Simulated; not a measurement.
Input: A basis named .json is the Basis Set Exchange file of that set.

Input:
```yaml
crystal:
  periodic: [false, false, false]
  atoms:
    - {symbol: B, position_ang: [0.58796144, 0.28727838, 0.11862470]}
    - {symbol: Cl, position_ang: [1.39300782, -0.91100787, -0.88783579]}
    - {symbol: Cl, position_ang: [-0.61998965, -0.34876974, 1.46410158]}
    - {symbol: Cl, position_ang: [-0.94594800, 1.17528397, -0.61115541]}
basis:
  gaussian:
    orbitals: cc-pV_Q+d_Z.json
    fitting: {mean_field: def2-universal-jkfit, correlation: cc-pVQZ-RIFIT.json}
magnetization: {spin_polarized: true, initial_magnetization: 2}
correlation: {method: mp2, electrons: outside_noble_gas}
```

### Question
Predict the final energy.

### Answer
-1403.92398 Eh (RI-MP2/cc-pV(Q+d)Z). The basis has 247 functions.
